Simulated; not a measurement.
Relaxation path of water (multiplicity 3; pre-relaxed with PBE0/def2-TZVP). Method: frozen-core CCSD(T)/def2-TZVP, unrestricted.

SMILES: [H].[OH]
```xyz
3

O     -1.2038     0.7894     0.0381
H     -0.4702     0.1493     0.0122
H      1.6740    -0.9388    -0.0503
```
Charge 0, spin multiplicity 3.

Energy above the end point at the optimiser's evaluations (trial steps that it rejected included):

```json
[
 {"evaluation": "1", "kcal/mol": "0.10"},
 {"evaluation": "2", "kcal/mol": "0.09"},
 {"evaluation": "3", "kcal/mol": "0.06"},
 {"evaluation": "4", "kcal/mol": "0.02"},
 {"evaluation": "5", "kcal/mol": "0.01"},
 {"evaluation": "6", "kcal/mol": "0.00"},
 {"evaluation": "7", "kcal/mol": "0.00"},
 {"evaluation": "8", "kcal/mol": "0.00"},
 {"evaluation": "9", "kcal/mol": "0.00"},
 {"evaluation": "10", "kcal/mol": "0.00"},
 {"evaluation": "11", "kcal/mol": "0.00"},
 {"evaluation": "12", "kcal/mol": "0.00"},
 {"evaluation": "13", "kcal/mol": "0.00"},
 {"evaluation": "14", "kcal/mol": "0.00"},
 {"evaluation": "15", "kcal/mol": "0.00"},
 {"evaluation": "16", "kcal/mol": "0.00"},
 {"evaluation": "17", "kcal/mol": "0.00"},
 {"evaluation": "18", "kcal/mol": "0.00"},
 {"evaluation": "19", "kcal/mol": "0.01"},
 {"evaluation": "20", "kcal/mol": "0.00"}
]
```

Distances along the way (Å):

```
evaluation  H2–H3  O1–H3
----------  -----  -----
1            2.41   3.36
4            2.67   3.63
8            3.04   4.00
12           3.06   4.01
16           3.06   3.99
20           3.05   3.98
```

Outcome: it ends as a complex of HO + H (closest contact H2···H3 3.1 Å), SMILES [H].[OH]; not converged to a minimum (a soft mode at 36i cm⁻¹ is left) (Cs). Which piece holds the spin is not read from the run. Distances between the pieces and their soft modes are only loosely converged. At this level the state lies 119.3 kcal/mol above the end found at multiplicity 1. <S²> of the reference = 2.01.
